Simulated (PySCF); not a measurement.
These compounds are isomers of formula C5H4O2.

A. 2H-pyran-2-one (SMILES O=c1cccco1)
B. `C=CC#CC(=O)O`
C. `O=c1ccocc1`

Spectrum 1. ¹H NMR (500 MHz, computed): δ 6.54 (m, 1H), 6.33 (m, 1H), 6.30 (br s, 1H), 6.28 (m, 1H). ¹³C{¹H} NMR (computed): δ 158.5 (C), 146.4 (CH2), 123.3 (CH), 92.5 (C), 90.1 (C).

Spectrum 2. ¹H NMR (500 MHz, computed): δ 7.73 (dt, J = 6.2, 1.6 Hz, 1H), 7.40 (ddd, J = 10.5, 7.2, 1.9 Hz, 1H), 6.42 (dd, J = 10.5, 1.4 Hz, 1H), 6.11 (dd, J = 7.2, 6.2 Hz, 1H). ¹³C{¹H} NMR (computed): δ 163.4 (C), 161.7 (CH), 148.7 (CH), 123.9 (CH), 110.2 (CH).

Spectrum 3. ¹H NMR (500 MHz, computed): δ 7.74 (d, J = 7.2 Hz, 2H), 6.43 (d, J = 7.2 Hz, 2H). ¹³C{¹H} NMR (computed): δ 176.8 (C), 159.8 (CH), 127.7 (CH).

[PySCF: GFN2-xTB structure; J: B3LYP/pcJ-1 (spin–dipole term left out of most H,H and C,H couplings); shielding tensors at PBE0/pcSseg-1 (GIAO); non-relativistic Hamiltonian; gas phase; one computed conformer; one averaged value for each set of equivalent atoms]

Referencing at the same level of theory: ¹H, ¹³C vs TMS. Multiplet labels drop J under 1 Hz and among equivalent protons, and merge close values. Unscaled 3J(H,H) run several per cent high. Where no couplings were computed, multiplicities follow the n + 1 count of equivalent neighbours, and m marks all less simple cases (inequivalent or close neighbours, rings, F or P nearby). Acid and N–H amide carbonyl carbons lie up to 10 ppm further downfield in solution (hydrogen bonding). Shifts are as computed. Against solution values, carbons near 30 ppm lie about +3 ppm off and those near 130 ppm about +5 ppm. Of 1211 compounds with measured shifts, 218 miss one by over three times the rms of a fit or turn the order of signals round; such compounds aren't used in these exercises. OH and NH positions are gas-phase values without hydrogen bonding to other molecules.

**Question.** Match each spectrum to its structure.

**Answer.** 1–B, 2–A, 3–C.

- Spectrum 1 (B): 5 ¹³C signals; δC 158.5 is a carboxylic acid carbon; δC 146.4 is a terminal =CH2 carbon.
- Spectrum 2 (A): 5 ¹³C signals; δC 163.4 is a ring carbonyl carbon; δC 161.7 is a unsaturated ring CH.
- Spectrum 3 (C): 3 ¹³C signals; δC 176.8 is a ring carbonyl carbon; δC 159.8 is a unsaturated ring CH.

Wall time of the runs with 11 atoms in the input: PBE0/pcSseg-1 NMR shielding (3 runs), 9.2 to 22 s each; B3LYP/pcJ-1 indirect spin-spin coupling (2 runs), 19 to 46 s each. They ran on one thread of Intel Xeon at 2.7 GHz (where recorded). This isn't a like-for-like benchmark. Some hosts were shared, so the times are rough.
